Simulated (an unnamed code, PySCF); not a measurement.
Species: sum formula SiP2H5, net charge 0, doublet state. It need not be the lowest isomer of its formula. SMILES: P[SiH]P
Geometry from a B3LYP-D3(BJ)/def2-TZVP (unnamed code) optimisation:
```
Si
H 1 1.4889
P 1 2.2626 2 108.42
H 3 1.4186 1 93.97 2 -173.87
H 3 1.4230 4 93.57 1 -95.67
P 1 2.2702 2 114.76 3 -128.90
H 6 1.4199 1 94.46 2 -46.83
H 6 1.4226 7 93.55 1 -94.78
```
Charge 0, spin multiplicity 2.


Property: enthalpy of formation at 298 K (from the atomisation energy, B3LYP-D3(BJ)/def2-TZVP harmonic zero-point and thermal terms from PySCF, and the atoms' enthalpies of formation in the G2/97 table, which holds older values for B and Si; no spin-orbit terms, and no core term in the frozen-core levels), in kJ/mol. Valence correlation only, unless marked. Open shells are spin-unrestricted. Spin-orbit coupling is left out. No relativistic terms. The coupled-cluster limit lacks core correlation, which all-electron functionals hold. CBS(X,Y): correlation extrapolated as X^-3; Hartree-Fock from the larger set.

```
level                            program  enthalpy of formation at 298 K (kJ/mol)
------------------------  --------------  ---------------------------------------
revPBE-D3(BJ)/def2-TZVPD  unnamed + dftd3                                    184.3
r2SCAN-D3(BJ)/def2-TZVPD  unnamed + dftd3                                    158.1
r2SCAN-D4/def2-TZVPD     unnamed + dftd4                                    159.3
B3LYP-D4/def2-TZVPD      unnamed + dftd4                                    147.5
B3LYP/def2-TZVPD                 unnamed                                    181.6
PBE0-D3(BJ)/def2-TZVP    unnamed + dftd3                                    174.7
HSE06-D3(BJ)/def2-TZVPD  unnamed + dftd3                                    174.1
```

Q: Predict the CCSD(T)/CBS(aug-cc-pV(T+d)Z,aug-cc-pV(Q+d)Z) result (unnamed code).

A: 173.2 kJ/mol
